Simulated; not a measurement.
# Molecular dynamics of BFH₄

Input:

```yaml
crystal:
  periodic: [false, false, false]
  atoms:
    - { symbol: B, position_ang: [0.010974, -0.224267, 0.019556] }
    - { symbol: F, position_ang: [0.01317, 0.050366, 1.634115] }
    - { symbol: H, position_ang: [1.05662, 0.122065, -0.455859] }
    - { symbol: H, position_ang: [-1.057867, 0.06364, -0.443079] }
    - { symbol: H, position_ang: [0.048218, -1.517774, 0.278079] }
    - { symbol: H, position_ang: [0.040286, -1.01993, 1.231388] }
basis:
  gaussian: { orbitals: def2-SVP }
hamiltonian:
  xc: b3lyp
  dispersion: d4
md:
  timestep: 0.5
  n_steps: 200
  ensemble: nve
  temperature: 300.0
  initial_velocities: maxwell_boltzmann
  seed: 5020
```

Run as:

```bash
$ dft run input.yaml --threads 1 --pin off --max-ram 2048MiB --backend cpu --events-out ev --progress --plain --runs-dir out
```

It starts at the highest image of a converged band, a first-order saddle point between two minima.

Output, in part (step lines, the closing report, with atoms numbered from 0):

```
md step     0: t =     0.00 fs  T =   300.0 K  F+E_penalty+E_count = -3454.37631902 eV  E_kin = 0.155112 eV  conserved = -3454.22120702 eV  (20 SCF iters)
[... lines left out ...]
Total energy: -3454.37687533 eV, -126.9460087076 hartree
Atom 0 at     0.025428    -0.409935    -1.140415 Å, force     0.284554     0.869756     0.503724 eV/Å
Atom 1 at    -0.033162     0.094069     2.399881 Å, force    -1.179628     0.212274     0.597362 eV/Å
Atom 2 at     1.154846     0.087361    -1.091721 Å, force    -0.553996    -0.263643    -0.167465 eV/Å
Atom 3 at    -0.918704     0.285031    -1.477816 Å, force     0.314121    -0.335866    -0.065141 eV/Å
Atom 4 at    -0.129896    -1.511699    -0.703522 Å, force    -0.087378    -0.251491    -0.126897 eV/Å
Atom 5 at     0.699258    -0.045256     1.890478 Å, force     1.222327    -0.231030    -0.741584 eV/Å
Dipole moment:     0.282217    -0.073481    -0.224374 e Å
```

The steps, from the saved trajectory:

| time (fs) | T (K) | potential energy less start (eV) | conserved less start (meV/atom) |
| --- | --- | --- | --- |
| 0.0 | 300 | 0.000 | 0.00 |
| 3.0 | 257 | 0.023 | 0.07 |
| 6.0 | 338 | -0.020 | 0.02 |
| 9.0 | 445 | -0.075 | 0.06 |
| 12.0 | 653 | -0.183 | 0.00 |
| 15.0 | 844 | -0.282 | -0.05 |
| 18.0 | 851 | -0.285 | 0.04 |
| 21.0 | 804 | -0.260 | 0.02 |
| 24.0 | 783 | -0.250 | -0.02 |
| 27.0 | 783 | -0.250 | -0.01 |
| 30.0 | 702 | -0.207 | 0.07 |
| 33.0 | 687 | -0.200 | -0.02 |
| 36.0 | 637 | -0.175 | -0.02 |
| 39.0 | 634 | -0.173 | 0.02 |
| 42.0 | 626 | -0.168 | 0.07 |
| 45.0 | 657 | -0.185 | -0.03 |
| 48.0 | 612 | -0.161 | 0.00 |
| 51.0 | 601 | -0.155 | 0.04 |
| 54.0 | 576 | -0.142 | 0.06 |
| 57.0 | 629 | -0.171 | -0.06 |
| 60.0 | 577 | -0.143 | 0.00 |
| 63.0 | 553 | -0.131 | 0.04 |
| 66.0 | 530 | -0.119 | 0.03 |
| 69.0 | 567 | -0.138 | -0.06 |
| 72.0 | 503 | -0.105 | 0.04 |
| 75.0 | 502 | -0.104 | 0.06 |
| 78.0 | 474 | -0.090 | 0.01 |
| 81.0 | 474 | -0.090 | -0.04 |
| 84.0 | 432 | -0.068 | 0.05 |
| 87.0 | 399 | -0.051 | 0.05 |
| 90.0 | 411 | -0.058 | -0.05 |
| 93.0 | 359 | -0.031 | -0.01 |
| 96.0 | 326 | -0.013 | 0.04 |
| 99.0 | 298 | 0.001 | 0.04 |

The run went to its last step. The conserved energy stayed within 0.099 meV per atom of its start (net change 0.062 meV per atom), so the integration is sound. The kinetic energy rose, since the run started high on the potential surface and went downhill. It ends in pieces (BH3 + FH), so much of that is their flight and rotation, not heat. A run of 0.1 ps of so small a system gives no equilibrium averages. The orbitals stay closed-shell, which can raise the energy where a bond breaks towards radicals; this wasn't checked here.

Between its relaxed ends the band would form B1–H5, F2–H6 and break B1–F2, H5–H6. These pairs go: B1–H5 1.32 → 1.20 Å, F2–H6 1.14 → 0.90 Å, B1–F2 1.64 → 3.58 Å, H5–H6 1.08 → 3.09 Å. In the last frame they stand as after the step (other bonds may differ from the relaxed reactants and products). It ends as BH3 + FH. Pairs count as bonded within 1.25 times the sum of covalent radii (0.12 Å more for H–H).

Last frame:

```xyz
6
Properties=species:S:1:pos:R:3
B 0.025 -0.410 -1.140
F -0.033 0.094 2.400
H 1.155 0.087 -1.092
H -0.919 0.285 -1.478
H -0.130 -1.512 -0.704
H 0.699 -0.045 1.891
```

The run took 2.6 min on 1 thread of Arm Neoverse V1, with other jobs on the host, peak memory 0.087 GiB.
